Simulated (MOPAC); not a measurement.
**C4H8 (1-butene): AM1**

Aim: the vertical ionisation energy of C4H8 (1-butene) at AM1, from 2 runs. 

The calculation is run with MOPAC 23.2.5.

1 further run of the same task is left out (set aside as unsound or not needed).

**1. Starting point**

C4H8 has 12 atoms, charge 0, and is taken as a singlet. As SMILES, `C=CCC`. The shape was relaxed beforehand at AM1. This is one conformer, not always the lowest.

Bond lengths: C1–C2 1.330 Å, C2–C3 1.482 Å, C3–C4 1.507 Å, C1–H5 1.098 Å, C1–H6 1.098 Å, C2–H7 1.105 Å, C3–H8 1.125 Å, C3–H9 1.125 Å, C4–H10 1.117 Å, C4–H11 1.117 Å, C4–H12 1.117 Å. Some angles: C1–C2–C3 126.0°, C2–C3–C4 114.8°, C1–C2–H7 120.3°, C3–C2–H7 113.7°, C2–C1–H5 123.2°, C2–C1–H6 122.0°, C2–C3–H8 108.3°, C2–C3–H9 108.3°, C4–C3–H8 109.2°, C4–C3–H9 109.2°.

**2. The harmonic vibrations at AM1**

File c4h8.mop:

```
AM1 FORCE THERMO THREADS=1 AUX(PRECISION=6)
C4H8

C -0.985049 1 1.309187 1 -0.539163 1
C -0.702335 1 0.682387 1 0.599868 1
C 0.217775 1 -0.469099 1 0.755589 1
C 0.873631 1 -0.930282 1 -0.520558 1
H -0.549756 1 1.024670 1 -1.505936 1
H -1.679377 1 2.158729 1 -0.578727 1
H -1.168598 1 1.008996 1 1.546524 1
H -0.358933 1 -1.324653 1 1.204949 1
H 1.013987 1 -0.187864 1 1.499510 1
H 1.481633 1 -0.109948 1 -0.973055 1
H 0.107410 1 -1.252186 1 -1.266644 1
H 1.548546 1 -1.795735 1 -0.312864 1
```

Command:

```bash
mopac c4h8.mop
```

c4h8.out:

```text
MOPAC v23.2.5
AM1 CALCULATION RESULTS

 *  AM1        - The AM1 Hamiltonian to be used
 *  FORCE      - FORCE CALCULATION SPECIFIED
 *  THREADS=1  - MULTI-THREADING NOT USED
 *  AUX        - OUTPUT AUXILIARY INFORMATION
 *  THERMO     - THERMODYNAMIC QUANTITIES TO BE CALCULATED
AM1 FORCE THERMO THREADS=1 AUX(PRECISION=6)
 C4H8

   ATOM   CHEMICAL          X               Y               Z
  NUMBER   SYMBOL      (ANGSTROMS)     (ANGSTROMS)     (ANGSTROMS)

     1       C         -0.98504900  *   1.30918700  *  -0.53916300  *
     2       C         -0.70233500  *   0.68238700  *   0.59986800  *
     3       C          0.21777500  *  -0.46909900  *   0.75558900  *
[... 8 lines of this table left out ...]
    12       H          1.54854600  *  -1.79573500  *  -0.31286400  *

          CARTESIAN COORDINATES

    NO.       ATOM           X           Y           Z

     1         C         -0.9850      1.3092     -0.5392
     2         C         -0.7023      0.6824      0.5999
     3         C          0.2178     -0.4691      0.7556
[... 8 lines of this table left out ...]
    12         H          1.5485     -1.7957     -0.3129

           Empirical Formula: C4 H8  =    12 atoms

      MOLECULAR POINT GROUP   :   Cs

      RHF CALCULATION, NO. OF DOUBLY OCCUPIED LEVELS = 12

          HEAT OF FORMATION =       0.796411 KCALS/MOLE

          CARTESIAN COORDINATE DERIVATIVES

   NUMBER  ATOM         X            Y            Z

     1       C      0.001951    -0.001850    -0.002635
     2       C      0.001978    -0.000779    -0.001597
     3       C     -0.001193     0.000127    -0.000102
[... 8 lines of this table left out ...]
    12       H     -0.000358     0.000971     0.001116

 DIPOLE           X         Y         Z       TOTAL
 POINT-CHG.     0.209     0.160    -0.000     0.263
 HYBRID         0.000    -0.044    -0.000     0.044
 SUM            0.209     0.116    -0.000     0.239

          GRADIENT NORM =   0.01838

          MOLECULAR WEIGHT =   56.11

          ROTATIONAL CONSTANTS IN CM(-1)

          A =    0.50849771   B =    0.19151875   C =    0.14712886

           PRINCIPAL MOMENTS OF INERTIA IN UNITS OF 10**(-40)*GRAM-CM**2

          A =       55.0499   B =      146.1619   C =      190.2601

          ORIENTATION OF MOLECULE IN FORCE CALCULATION

    NO.       ATOM         X         Y         Z

     1          C      -1.2546   -0.9729   -0.0021
     2          C       0.0759   -0.9729   -0.0021
     3          C       0.9472    0.2261   -0.0021
[... 8 lines of this table left out ...]
    12          H       0.9402    2.3877    0.0074

    FIRST DERIVATIVES WILL BE USED IN THE CALCULATION OF SECOND DERIVATIVES

          ESTIMATED TIME TO COMPLETE CALCULATION =        0.56 SECONDS

    FOR POINT-GROUP Cs   THERE ARE   2 UNIQUE SYMMETRY FUNCTIONS.

 STEP:   1 TIME =     0.00 SECS, INTEGRAL =      0.00 TIME LEFT: 172799.99
 STEP:   2 TIME =     0.01 SECS, INTEGRAL =      0.01 TIME LEFT: 172799.98
 STEP:   3 TIME =     0.00 SECS, INTEGRAL =      0.01 TIME LEFT: 172799.98
 STEP:   4 TIME =     0.01 SECS, INTEGRAL =      0.02 TIME LEFT: 172799.98
 STEP:   5 TIME =     0.01 SECS, INTEGRAL =      0.02 TIME LEFT: 172799.97
 STEP:   6 TIME =     0.00 SECS, INTEGRAL =      0.02 TIME LEFT: 172799.97
 STEP:   7 TIME =     0.01 SECS, INTEGRAL =      0.03 TIME LEFT: 172799.96
 STEP:   8 TIME =     0.00 SECS, INTEGRAL =      0.03 TIME LEFT: 172799.96
 STEP:   9 TIME =     0.01 SECS, INTEGRAL =      0.04 TIME LEFT: 172799.95
 STEP:  10 TIME =     0.00 SECS, INTEGRAL =      0.04 TIME LEFT: 172799.95
 STEP:  11 TIME =     0.01 SECS, INTEGRAL =      0.05 TIME LEFT: 172799.95
 STEP:  12 TIME =     0.00 SECS, INTEGRAL =      0.05 TIME LEFT: 172799.95
 STEP:  13 TIME =     0.01 SECS, INTEGRAL =      0.05 TIME LEFT: 172799.94
 STEP:  14 TIME =     0.00 SECS, INTEGRAL =      0.05 TIME LEFT: 172799.94
 STEP:  15 TIME =     0.01 SECS, INTEGRAL =      0.06 TIME LEFT: 172799.93
 STEP:  16 TIME =     0.01 SECS, INTEGRAL =      0.07 TIME LEFT: 172799.92
 STEP:  17 TIME =     0.00 SECS, INTEGRAL =      0.07 TIME LEFT: 172799.92
 STEP:  18 TIME =     0.01 SECS, INTEGRAL =      0.08 TIME LEFT: 172799.91
 STEP:  19 TIME =     0.00 SECS, INTEGRAL =      0.08 TIME LEFT: 172799.91
 STEP:  20 TIME =     0.01 SECS, INTEGRAL =      0.09 TIME LEFT: 172799.91
 STEP:  21 TIME =     0.00 SECS, INTEGRAL =      0.09 TIME LEFT: 172799.91
 STEP:  22 TIME =     0.01 SECS, INTEGRAL =      0.09 TIME LEFT: 172799.90
 STEP:  23 TIME =     0.00 SECS, INTEGRAL =      0.09 TIME LEFT: 172799.90
 STEP:  24 TIME =     0.01 SECS, INTEGRAL =      0.10 TIME LEFT: 172799.89
 STEP:  25                       INTEGRAL =      0.10 TIME LEFT: 172799.89
 STEP:  26                       INTEGRAL =      0.10 TIME LEFT: 172799.89
 STEP:  27                       INTEGRAL =      0.10 TIME LEFT: 172799.89
 STEP:  28 TIME =     0.00 SECS, INTEGRAL =      0.10 TIME LEFT: 172799.89
 STEP:  29 TIME =     0.01 SECS, INTEGRAL =      0.11 TIME LEFT: 172799.88
 STEP:  30 TIME =     0.00 SECS, INTEGRAL =      0.11 TIME LEFT: 172799.88
 STEP:  31                       INTEGRAL =      0.11 TIME LEFT: 172799.88
 STEP:  32                       INTEGRAL =      0.11 TIME LEFT: 172799.88
 STEP:  33                       INTEGRAL =      0.11 TIME LEFT: 172799.88
 STEP:  34 TIME =     0.01 SECS, INTEGRAL =      0.12 TIME LEFT: 172799.88
 STEP:  35 TIME =     0.00 SECS, INTEGRAL =      0.12 TIME LEFT: 172799.88
 STEP:  36 TIME =     0.01 SECS, INTEGRAL =      0.12 TIME LEFT: 172799.87

(To convert to Hartree/Bohr^2, multiply by (10^(-21) x N x a0^2)/(4.184 x 627.51) =  0.0642)

           FORCE MATRIX IN MILLIDYNES/ANGSTROM

[... 18 lines left out ...]
          HEAT OF FORMATION =       0.796411 KCALS/MOLE
[... 45 lines left out ...]
           MASS-WEIGHTED COORDINATE ANALYSIS (NORMAL COORDINATES)
[... 45 lines left out ...]
 TRANSITION DIPOLE   0.0276         C  3 -- C  4         +16.3% (392.2%)      0.0%
[... 7 lines left out ...]
 TRANSITION DIPOLE   0.0019         C  4 -- H 10         +29.7% (287.2%)      0.0%
[... 7 lines left out ...]
 TRANSITION DIPOLE   0.0563         C  3 -- C  4         +15.8% (209.3%)      0.0%
[... 7 lines left out ...]
 TRANSITION DIPOLE   0.2169         C  1 -- H  5         +20.6% ( 73.3%)      0.0%
[... 7 lines left out ...]
 TRANSITION DIPOLE   0.0826         C  1 -- C  2         +16.0% (117.4%)      0.1%
[... 7 lines left out ...]
 TRANSITION DIPOLE   0.1644         C  3 -- H  9         +23.7% ( 73.3%)     10.7%
[... 7 lines left out ...]
 TRANSITION DIPOLE   0.2626         C  4 -- H 11          +7.8% ( 29.7%)      7.0%
[... 7 lines left out ...]
 TRANSITION DIPOLE   0.0579         C  1 -- H  5         +16.4% ( 64.9%)      4.5%
[... 7 lines left out ...]
 TRANSITION DIPOLE   0.6260         C  1 -- H  6         +42.9% ( 64.7%)      0.0%
[... 7 lines left out ...]
 TRANSITION DIPOLE   0.1243         C  1 -- H  6         +12.7% ( 50.3%)     17.6%
[... 7 lines left out ...]
 TRANSITION DIPOLE   0.1583         C  3 -- H  9         +19.3% ( 57.0%)     16.2%
[... 7 lines left out ...]
 TRANSITION DIPOLE   0.0619         C  2 -- C  3         +16.0% ( 57.8%)     77.9%
[... 7 lines left out ...]
 TRANSITION DIPOLE   0.0108         C  3 -- H  9         +27.6% ( 58.7%)      3.9%
[... 7 lines left out ...]
 TRANSITION DIPOLE   0.0724         C  3 -- H  9         +18.0% ( 52.1%)      7.7%
[... 7 lines left out ...]
 TRANSITION DIPOLE   0.0368         C  1 -- C  2         +12.9% ( 39.8%)      8.3%
[... 7 lines left out ...]
 TRANSITION DIPOLE   0.1097         C  3 -- H  8         +34.6% ( 56.5%)      3.5%
[... 7 lines left out ...]
 TRANSITION DIPOLE   0.0713         C  4 -- H 11         +20.9% ( 39.8%)     10.7%
[... 7 lines left out ...]
 TRANSITION DIPOLE   0.0610         C  4 -- H 11         +30.5% ( 50.5%)      1.8%
[... 7 lines left out ...]
 TRANSITION DIPOLE   0.0198         C  3 -- H  8         +13.1% ( 37.5%)      0.4%
[... 5 lines left out ...]
 VIBRATION         20   11A'          ATOM PAIR      ENERGY CONTRIBUTION    RADIAL
 FREQUENCY          1436.73         C  4 -- H 12         +25.0% ( 56.6%)      2.9%
 TRANSITION DIPOLE   0.0843         C  4 -- H 10         +21.4% ( 52.4%)      2.1%
 TRAVEL (Ang.)       0.2667         C  4 -- H 11         +21.4% ( 52.4%)      2.2%
 REDUCED MASS        0.6598         C  3 -- C  4         +13.9% ( 42.2%)     99.7%
 EFFECTIVE MASS      3.4412
 FORCE CONSTANT      0.8024

 VIBRATION         21   12A'          ATOM PAIR      ENERGY CONTRIBUTION    RADIAL
 FREQUENCY          1460.16         C  2 -- C  3         +22.4% ( 69.5%)     80.4%
 TRANSITION DIPOLE   0.1129         C  3 -- C  4         +19.6% ( 65.0%)     74.9%
 TRAVEL (Ang.)       0.1294         C  3 -- H  8         +17.7% ( 61.7%)      0.0%
 REDUCED MASS        2.7590         C  3 -- H  9         +17.7% ( 61.7%)      0.0%
 EFFECTIVE MASS      8.0943
 FORCE CONSTANT      3.4658

 VIBRATION         22   13A'          ATOM PAIR      ENERGY CONTRIBUTION    RADIAL
 FREQUENCY          1868.94         C  1 -- C  2         +44.8% ( 99.0%)     98.8%
 TRANSITION DIPOLE   0.3129         C  2 -- C  3         +17.9% ( 62.6%)     60.7%
 TRAVEL (Ang.)       0.0805         C  2 -- H  7         +16.1% ( 59.4%)      4.9%
 REDUCED MASS        5.5702         C  1 -- H  5         +10.2% ( 47.3%)     13.9%
 EFFECTIVE MASS     11.8817         C  1 -- H  6         +10.1% ( 46.9%)     16.3%
 FORCE CONSTANT     11.4633

 VIBRATION         23   10A"          ATOM PAIR      ENERGY CONTRIBUTION    RADIAL
 FREQUENCY          2993.45         C  3 -- H  8         +47.6% ( 71.4%)     97.7%
 TRANSITION DIPOLE   0.0719         C  3 -- H  9         +47.6% ( 71.4%)     97.5%
 TRAVEL (Ang.)       0.2175         C  4 -- H 10          +1.4% ( 12.4%)     97.9%
 REDUCED MASS        0.4763         C  4 -- H 11          +1.4% ( 12.4%)     97.8%
 EFFECTIVE MASS      1.4675
 FORCE CONSTANT      2.5149

 VIBRATION         24   14A'          ATOM PAIR      ENERGY CONTRIBUTION    RADIAL
 FREQUENCY          3057.65         C  4 -- H 12         +47.4% ( 70.3%)     99.4%
 TRANSITION DIPOLE   0.0143         C  4 -- H 11         +14.6% ( 39.0%)     86.7%
 TRAVEL (Ang.)       0.2720         C  4 -- H 10         +14.6% ( 39.0%)     86.6%
 REDUCED MASS        0.2982         C  3 -- H  8         +11.2% ( 34.1%)     97.5%
 EFFECTIVE MASS      1.4147         C  3 -- H  9         +11.2% ( 34.1%)     97.7%
 FORCE CONSTANT      1.6424

 VIBRATION         25   11A"          ATOM PAIR      ENERGY CONTRIBUTION    RADIAL
 FREQUENCY          3061.64         C  4 -- H 10         +47.7% ( 71.1%)     97.6%
 TRANSITION DIPOLE   0.0608         C  4 -- H 11         +47.7% ( 71.1%)     97.5%
 TRAVEL (Ang.)       0.2148         C  3 -- H  9          +1.3% ( 12.0%)     97.1%
 REDUCED MASS        0.4775         C  3 -- H  8          +1.3% ( 12.0%)     97.3%
 EFFECTIVE MASS      1.4834
 FORCE CONSTANT      2.6370

 VIBRATION         26   15A'          ATOM PAIR      ENERGY CONTRIBUTION    RADIAL
 FREQUENCY          3073.97         C  3 -- H  8         +36.5% ( 60.1%)     96.9%
 TRANSITION DIPOLE   0.0999         C  3 -- H  9         +36.5% ( 60.1%)     97.1%
 TRAVEL (Ang.)       0.2652         C  4 -- H 12         +19.9% ( 44.4%)     99.3%
 REDUCED MASS        0.3119         C  4 -- H 11          +3.0% ( 17.3%)     81.2%
 EFFECTIVE MASS      1.3081
 FORCE CONSTANT      1.7364

 VIBRATION         27   16A'          ATOM PAIR      ENERGY CONTRIBUTION    RADIAL
 FREQUENCY          3145.82         C  2 -- H  7         +80.2% ( 91.0%)    100.0%
 TRANSITION DIPOLE   0.2034         C  1 -- H  5         +10.4% ( 32.8%)     98.8%
 TRAVEL (Ang.)       0.1814         C  1 -- H  6          +7.2% ( 27.2%)     96.6%
 REDUCED MASS        0.6511         C  1 -- C  2          +1.2% ( 11.1%)     18.2%
 EFFECTIVE MASS      1.4339
 FORCE CONSTANT      3.7962

 VIBRATION         28   17A'          ATOM PAIR      ENERGY CONTRIBUTION    RADIAL
 FREQUENCY          3155.48         C  4 -- H 12         +33.1% ( 55.4%)     96.4%
 TRANSITION DIPOLE   0.0283         C  4 -- H 10         +33.0% ( 55.3%)     96.4%
 TRAVEL (Ang.)       0.2575         C  4 -- H 11         +33.0% ( 55.3%)     96.5%
 REDUCED MASS        0.3222         C  3 -- H  9          +0.3% (  5.1%)     87.8%
 EFFECTIVE MASS      1.1299
 FORCE CONSTANT      1.8903

 VIBRATION         29   18A'          ATOM PAIR      ENERGY CONTRIBUTION    RADIAL
 FREQUENCY          3177.27         C  1 -- H  6         +41.8% ( 66.1%)     97.9%
 TRANSITION DIPOLE   0.2675         C  1 -- H  5         +40.9% ( 65.4%)     97.8%
 TRAVEL (Ang.)       0.2341         C  2 -- H  7         +16.0% ( 40.8%)    100.0%
 REDUCED MASS        0.3872         C  1 -- C  2          +1.0% ( 10.5%)      9.3%
 EFFECTIVE MASS      1.5392
 FORCE CONSTANT      2.3031

 VIBRATION         30   19A'          ATOM PAIR      ENERGY CONTRIBUTION    RADIAL
 FREQUENCY          3214.69         C  1 -- H  6         +50.6% ( 70.5%)     95.9%
 TRANSITION DIPOLE   0.3934         C  1 -- H  5         +48.2% ( 68.8%)     95.6%
 TRAVEL (Ang.)       0.2084         C  1 -- C  2          +1.0% ( 10.0%)     99.6%
 REDUCED MASS        0.4829         C  2 -- H  7          +0.1% (  3.8%)     99.1%
 EFFECTIVE MASS      1.3046
 FORCE CONSTANT      2.9403

      SYMMETRY NUMBER FOR POINT-GROUP Cs  =  1

          SYSTEM IS A GROUND STATE

 C4H8

          MOLECULE IS NOT LINEAR

          THERE ARE 30 GENUINE VIBRATIONS IN THIS SYSTEM
          THIS THERMODYNAMICS CALCULATION IS LIMITED TO
          MOLECULES WHICH HAVE NO INTERNAL ROTATIONS

                    CALCULATED THERMODYNAMIC PROPERTIES
                                          *
   TEMP. (K)   PARTITION FUNCTION   H.O.F.    ENTHALPY  HEAT CAPACITY ENTROPY
                                   KCAL/MOL   CAL/MOLE    CAL/K/MOL  CAL/K/MOL

 298.00  VIB.     0.6360D+01                  1504.7231    11.4062     8.7259
         ROT.     0.4414D+05                   888.2803     2.9808    24.2341
         INT.     0.2807D+06                  2393.0034    14.3870    32.9600
[... 127 lines of this table left out ...]
         TOT.                        3.058    6134.7515    25.0042    77.4383

   *: NOTE: HEATS OF FORMATION ARE RELATIVE TO THE
            ELEMENTS IN THEIR STANDARD STATE AT 298K
              (=  Standard Enthalpy of Formation).

            Hvib:  Zero-point energy is not included.
                   frequencies of less than zero cm-1 are not included.
            Hrot = (3/2)RT
            Htra = (3/2)RT + pV = (5/2)RT

            Heat capacity is Cp, not Cv

           FORCE CONSTANT IN CARTESIAN COORDINATES (Millidynes/A)

    ATOM   CHEMICAL       X               Y               Z
   NUMBER   SYMBOL  FORCE CONSTANT  FORCE CONSTANT  FORCE CONSTANT

      1       C       15.251085        8.849912        2.030919
      2       C       15.785202        9.492246        2.499633
      3       C        8.766924        9.785321        7.800712
[... 8 lines of this table left out ...]
     12       H        2.677623        3.427546        0.655553

 *                    *
 * JOB ENDED NORMALLY *
 *                    *

 TOTAL JOB TIME:             0.14 SECONDS

 == MOPAC DONE ==
```

Run time: 0.16 s. Hardware: 1 thread of Arm Neoverse N1, shared host.

(Continued in part 2 of 2.)
